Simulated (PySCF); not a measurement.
Molecule: SMILES C=C=CCF, C₄H₅F.

Cartesian coordinates in Å; atom numbers follow the order of the lines, from 1:
```xyz
10

C     2.022    0.408   -0.011
C     0.818   -0.087   -0.133
C    -0.394   -0.567   -0.254
C    -1.615    0.115    0.280
F    -2.325   -0.735    1.092
H     2.435    1.095   -0.757
H     2.656    0.145    0.842
H    -0.550   -1.513   -0.789
H    -2.277    0.417   -0.551
H    -1.338    1.016    0.851
```

Spin–spin couplings on one PBE0-D3(BJ)/def2-SVP geometry, PySCF, gas phase, non-relativistic, equivalent pairs averaged (spin–dipole term only in couplings to heteroatoms); isotopes $^{13}$C, $^{19}$F, $^{1}$H; functional B3LYP.

Q: How do the couplings (Hz) change with the basis set? Times are CPU seconds on shared hosts with different chips, so compare them loosely. Far from the basis limit: pcJ-0, 6-31G*, def2-TZVP, cc-pVTZ.

A: 
```tsv
basis set	functions	$^{1}J$(C4,F5)	$^{1}J$(C1,H6)	$^{1}J$(C3,H8)	$^{1}J$(C4,H9)	$^{1}J$(C2,C3)	$^{1}J$(C1,C2)	$^{1}J$(C3,C4)	core-s
pcJ-0	80	-342.4	160.1	157.4	131.9	85.2	84.4	41.1	4.5
6-31G*	80	-198.3	180.1	175.2	161.6	115.1	111.9	65.3	4.7
pcJ-1	185	-240.5	180.2	174.9	156.8	111.0	110.4	54.5	16
def2-TZVP	185	-271.8	170.5	166.4	149.8	109.4	108.0	54.0	15
cc-pVTZ	220	-237.4	163.5	157.6	139.0	137.8	126.3	44.6	19
aug-cc-pVTZ-J	330	-253.0	182.5	177.1	159.7	108.2	106.9	53.1	40
```

The Fermi-contact term samples the wavefunction at the nucleus, which is why sets with added tight s functions (names with J) are made for couplings.

Hardware used for the timed runs behind this: one thread of Arm Neoverse V2 (where recorded). Some machines were shared with other jobs.
